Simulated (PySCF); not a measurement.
**One shape, several levels: BNH4 (SMILES BN)**

Wanted: a comparison of 6 runs (SVWN5/STO-6G, r2SCAN/STO-6G, UMP2/STO-6G, NEVPT2(2,2)/STO-6G, QCISD(T)/STO-6G, CCSD(T)/STO-6G) of BNH4. Input form: a Python script.

The results are computed with PySCF 2.14.0.

2 further runs of the same task are left out: 2 set aside as unsound or not needed.

### 1 Starting point

The species is BNH4 (6 atoms), meant as a singlet with charge 0. SMILES: `BN`. The B1–H3 distance was set to 1.796 Å, away from the relaxed value. At this shape a bond of the SMILES string is far longer than usual.

Bond lengths: B1–N2 1.385 Å, B1–H4 1.197 Å, N2–H5 1.006 Å, N2–H6 1.006 Å. Angles: B1–N2–H5 123.2°, B1–N2–H6 123.2°, N2–B1–H4 119.0°, H5–N2–H6 113.5°. A long bond or contact: B1–H3 1.796 Å.

### 2 A single-point energy at SVWN5/STO-6G (run 1)

run.py

```python
from pyscf import gto, dft

system = gto.M(
    atom='''
B     -0.576746    -0.633810    -0.911137
N     -0.058394     1.930548    -0.842351
H      0.426700    -2.585145     1.677132
H     -1.679968    -1.482486    -2.694283
H     -0.564274     3.132981    -2.224875
H      0.859823     2.769586     0.594786
''',
    max_memory=1860,
    unit='bohr',
    charge=0,
    basis='sto-6g',
    spin=0,
    verbose=3,
)

mf = dft.RKS(system, xc='svwn')
mf.conv_tol = 1e-10
mf.grids.level = 5
mf.kernel()
if not mf.converged:
    mf = mf.newton().run(mf.mo_coeff, mf.mo_occ)

energy = mf.e_tot
print(f'total energy: {energy:.8f} hartree')
```

The run is started by

```
OMP_NUM_THREADS=1 python run.py
```

Output:

```text
converged SCF energy = -80.8983020292447
total energy: -80.89830203 hartree
```

It took 1.9 s on 1 thread of Arm Neoverse V2, shared host; peak memory 0.13 GiB.

### 3 The energy at r2SCAN/STO-6G (run 2)

calc.py

```python
from pyscf import gto, dft

mol = gto.M(
    atom='''
B     -0.576746    -0.633810    -0.911137
N     -0.058394     1.930548    -0.842351
H      0.426700    -2.585145     1.677132
H     -1.679968    -1.482486    -2.694283
H     -0.564274     3.132981    -2.224875
H      0.859823     2.769586     0.594786
''',
    max_memory=1860,
    spin=0,
    verbose=3,
    unit='bohr',
    basis='sto-6g',
)

mf = dft.RKS(mol, xc='r2scan')
mf.conv_tol = 1e-10
mf.grids.level = 5
mf.kernel()
if not mf.converged:
    mf = mf.newton().run(mf.mo_coeff, mf.mo_occ)

e_tot = mf.e_tot
print('E(%s) = %.9f' % ('R2SCAN', e_tot))
```

The run is started by

```
OMP_NUM_THREADS=1 python calc.py
```

Output:

```text
converged SCF energy = -81.6381358073772
E(R2SCAN) = -81.638135807
```

Wall time 3.3 s (1 thread of Arm Neoverse V2, shared host); peak memory 0.18 GiB.

Runs 3 to 5 aren't shown in full; the table further down has their settings and results.

### 4 The energy at CCSD(T)/STO-6G (run 6)

start.xyz

```xyz
6
BH4N
B     -0.305201    -0.335398    -0.482153
N     -0.030901     1.021602    -0.445753
H      0.225800    -1.368000     0.887500
H     -0.889001    -0.784498    -1.425753
H     -0.298601     1.657902    -1.177353
H      0.454999     1.465602     0.314747
```

calc.py

```python
from pyscf import gto, scf, cc

system = gto.Mole()
system.atom = 'start.xyz'
system.verbose = 3
system.max_memory = 1860
system.basis = 'sto-6g'
system.build()

hf = scf.RHF(system)
hf.conv_tol = 1e-10
hf.kernel()
if not hf.converged:
    hf = hf.newton().run(hf.mo_coeff, hf.mo_occ)

mycc = cc.CCSD(hf, frozen=2)
mycc.kernel()
e_t = mycc.ccsd_t()
e_final = mycc.e_tot + e_t
print(f'total energy: {e_final:.8f} hartree')
```

The run is started by

```
OMP_NUM_THREADS=1 python calc.py
```

Output:

```text
converged SCF energy = -81.1250784045868
E(CCSD) = -81.27589708886943  E_corr = -0.1508186842826194
CCSD(T) correction = -0.00289606658594787
total energy: -81.27879316 hartree
```

Run time: 0.62 s. Hardware: 1 thread of Arm Neoverse V2, shared host; peak memory 0.1 GiB.

### 5 Overview of the runs

```tsv
run	level	integration grid	frozen core orbitals	energy (Eh)	dipole moment (D) of the reference	HOMO energy (eV)	LUMO energy (eV)	wall time
1	SVWN5/STO-6G	5	–	-80.898302	2.69	-3.89	2.52	1.9 s
2	r2SCAN/STO-6G	5	–	-81.638136	2.63	-4.45	2.91	3.3 s
3	UMP2/STO-6G	–	2	-81.226139	2.05	-8.13	8.57	0.73 s
4	NEVPT2(2,2)/STO-6G	–	–	-81.253078	2.16	-8.44	8.80	0.74 s
5	QCISD(T)/STO-6G	–	2	-81.279289	2.16	-8.44	8.80	0.62 s
6	CCSD(T)/STO-6G	–	2	-81.278793	2.16	-8.44	8.80	0.62 s
```

### 6 Results

| quantity | value |
| --- | --- |
| run 6: total energy | -81.27879 Eh |
| run 6: dipole moment (Hartree–Fock density) | 2.16 D |
| run 6: HOMO energy (Hartree–Fock orbitals) | -8.44 eV |
| run 6: LUMO energy (Hartree–Fock orbitals) | 8.80 eV |
| run 6: HOMO–LUMO gap (Hartree–Fock orbitals) | 17.24 eV |
| run 6: correlation energy (2 core orbitals frozen) | -153.7 mEh |
| run 6: (T) correction | -2.90 mEh |
| run 6: T1 diagnostic | 0.022 |

In words: Totals of different functionals can't be ranked against each other. In runs 1, 2, 3, 4, 5, 6 the basis is minimal, so the values are rough. Spin contamination of the reference: run 3 ⟨S²⟩ = 0.17. All runs together took 8 s, the longest 3.3 s.
